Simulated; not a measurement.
System: C₆H₁₂, charge 0, multiplicity 1. SMILES: C/C=C\CCC
Coordinates optimised at B3LYP-D3(BJ)/def2-TZVP:
```
C
H 1 1.0917
H 1 1.0965 2 106.24
C 1 1.4981 2 111.13 3 118.46
C 4 1.3314 1 127.77 2 8.65
H 5 1.0865 4 117.40 1 179.10
H 4 1.0872 5 117.38 6 0.54
C 5 1.4974 6 114.99 4 -179.99
H 8 1.0888 5 112.86 6 -178.94
H 8 1.0940 9 107.88 2 -127.84
H 8 1.0941 9 107.91 10 -114.75
C 1 1.5344 2 109.17 3 -116.73
H 12 1.0937 1 108.80 2 -63.66
H 12 1.0944 13 106.16 1 117.34
C 12 1.5254 13 109.99 14 118.67
H 15 1.0915 12 111.45 13 -58.16
H 15 1.0928 16 107.78 12 122.14
H 15 1.0928 16 107.73 17 115.77
```


Quantity: enthalpy of formation at 298 K (from the atomisation energy, B3LYP-D3(BJ)/def2-TZVP harmonic zero-point and thermal terms from the program, and the atoms' enthalpies of formation in the G2/97 table; no spin-orbit terms, and no core term in the frozen-core levels), in kcal/mol. Correlated levels leave the core frozen unless marked. UHF or UKS for open shells. No spin-orbit coupling. No relativistic terms. The coupled-cluster limit lacks core correlation, which all-electron functionals hold. Basis-set limits of correlation are two-point, X^-3; Hartree-Fock from the larger set.

Measured: -12.5 kcal/mol (CRC Handbook, as tabulated in the package chemicals); it holds spin-orbit and relativistic effects, and any other conformers, which these rows lack, and core correlation, which the frozen-core levels lack. This is an older compilation, not checked against later work.

```json
[
 {"level": "HF/6-31G*", "program": "unnamed code", "enthalpy of formation at 298 K (kcal/mol)": "409.3", "error against measurement": "421.8"},
 {"level": "revPBE-D3(BJ)/def2-TZVPD", "program": "unnamed code + dftd3", "enthalpy of formation at 298 K (kcal/mol)": "-0.8", "error against measurement": "11.7"},
 {"level": "r2SCAN-D4/def2-TZVPD", "program": "unnamed code + dftd4", "enthalpy of formation at 298 K (kcal/mol)": "-11.3", "error against measurement": "1.2"},
 {"level": "PBE0/def2-SVP", "program": "unnamed code", "enthalpy of formation at 298 K (kcal/mol)": "-32.5", "error against measurement": "-20.0"},
 {"level": "LC-wPBE/def2-TZVPD", "program": "unnamed code", "enthalpy of formation at 298 K (kcal/mol)": "-6.1", "error against measurement": "6.4"},
 {"level": "MP2/aug-cc-pVDZ", "program": "unnamed code", "enthalpy of formation at 298 K (kcal/mol)": "76.6", "error against measurement": "89.1"},
 {"level": "CCSD(T)/CBS(cc-pVTZ,cc-pVQZ)", "program": "unnamed code", "enthalpy of formation at 298 K (kcal/mol)": "-7.0", "error against measurement": "5.5"}
]
```

Nearest to the measured value here: r2SCAN-D4/def2-TZVPD; farthest: HF/6-31G*.
